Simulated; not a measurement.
B20 (FeSi-type) RuSi, treated with LDA (plane waves, PAW).

Numerical settings: plane-wave cutoff 520 eV, 8×8×8 k mesh, no spin polarisation, scalar-relativistic PAW data made under PBE.

Cell (relaxed at this level):

```yaml
crystal:
  lattice:
    - [4.66374, 0.00000, 0.00000]
    - [0.00000, 4.66374, 0.00000]
    - [0.00000, 0.00000, 4.66374]
  atoms:
    - { symbol: Si, position: [0.16195, 0.33805, 0.66195] }
    - { symbol: Si, position: [0.66195, 0.16195, 0.33805] }
    - { symbol: Si, position: [0.83805, 0.83805, 0.83805] }
    - { symbol: Si, position: [0.33805, 0.66195, 0.16195] }
    - { symbol: Ru, position: [0.86924, 0.63076, 0.36924] }
    - { symbol: Ru, position: [0.36924, 0.86924, 0.63076] }
    - { symbol: Ru, position: [0.13076, 0.13076, 0.13076] }
    - { symbol: Ru, position: [0.63076, 0.36924, 0.86924] }
```

Problem. Predict the Voigt–Reuss–Hill bulk modulus, elastic constant C11, polycrystal shear modulus (Hill average), Poisson ratio, elastic constant C12 and elastic constant C44.

Solution. 
- Voigt–Reuss–Hill bulk modulus: 237 GPa
- elastic constant C11: 337 GPa
- polycrystal shear modulus (Hill average): 113 GPa
- Poisson ratio: 0.295
- elastic constant C12: 188 GPa
- elastic constant C44: 148 GPa

Elastic constants are with the ions relaxed.

The computed numbers hold no vibrational or temperature effects.
